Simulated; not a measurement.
in.yaml

```yaml
crystal:
  periodic: [false, false, false]
  atoms:
    - {symbol: C, position_ang: [-0.432121, 0.000000, 0.489481]}
    - {symbol: Be, position_ang: [0.550997, 0.000000, -0.803385]}
    - {symbol: H, position_ang: [0.222625, 0.000000, 1.350517]}
basis:
  gaussian: {orbitals: 6-31G}
magnetization: {spin_polarized: false, initial_magnetization: 1}
correlation: {method: sc_nevpt2, electrons: valence, active_space: {window: {electrons: 3, orbitals: 3}, states: [{multiplicity: 2, irrep: T2g, weights: [1]}]}}
```

```sh
$ dft run in.yaml --threads 1 --pin off --events-out ev --progress --plain --max-ram 2393MiB
```

Problem. One thing in this input was set wrong on purpose, beside settings that are merely unusual. What is the gravest fault, and what does the program do?

Solution. Irrep not in the group. How the run ends: stopped by an error.
```
the irreps are read with x along [1.000, 0.000, 0.000], y along [0.000, -0.000, -1.000] and z along [0.000, 1.000, -0.000] of the geometry given
459 factors; integrals over basis functions are off by at most 1.5e-7 eV
mean field evaluation 1: about -1436.5919 eV, gradient 1.6e1 eV
mean field evaluation 2: about -1436.5920 eV, gradient 1.6e1 eV
mean field evaluation 4: about -1437.8019 eV, gradient 2.3e0 eV
mean field evaluation 8: about -1437.8606 eV, gradient 1.3e-1 eV
mean field evaluation 16: about -1436.0487 eV, gradient 7.0e0 eV
mean field evaluation 32: about -1437.8614 eV, gradient 9.9e-6 eV
mean field evaluation 64: about -1437.2263 eV, gradient 2.9e-6 eV
mean field evaluation 96: about -1437.8614 eV, gradient 2.0e-4 eV
mean field evaluation 128: about -1437.2400 eV, gradient 6.5e-2 eV
mean field evaluation 160: about -1437.8613 eV, gradient 2.9e-2 eV
mean field -1438.27410371 eV, -52.8555984141 hartree, gradient 6.5e-6 eV, S^2 0.750000; 13 other end points of the search recorded, 0 dependent functions left out
reference -1438.27410371 eV, -52.8555984141 hartree; 6, 5 occupied and 14, 15 virtual orbitals, 459 factors
Error: the irrep T2g is not accepted for these orbitals, which take A', A'', or 1 to 2
```

Timing: the run behind this (3 atoms in its input) lasted 0.18 s of wall time on one thread of AMD EPYC 9B45. The host was shared, and the program was a development build.
